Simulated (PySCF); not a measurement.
All values below come from B3LYP-D3(BJ)/def2-TZVP (PySCF 2.14.0). Isolated molecules, 0 K electronic values unless said otherwise. B3LYP has the VWN-RPA correlation part, as in Gaussian. Excitations are Tamm–Dancoff values on a coarser integration grid. The basis has no diffuse functions, so Rydberg states are missing or too high.

Reference species (SMILES): `CC1(C)C=C1` (neutral, multiplicity 1).

* **S1 excitation (TDA)**: 5.91 eV
* **S1 oscillator strength**: 0.004

Changed species: `C1CC12CC2`.

Question: What does the change do to the S1 excitation (TDA) and S1 oscillator strength?

Answer: the S1 excitation (TDA) goes up by 2.14 eV, to 8.05 eV; the S1 oscillator strength is nearly the same.
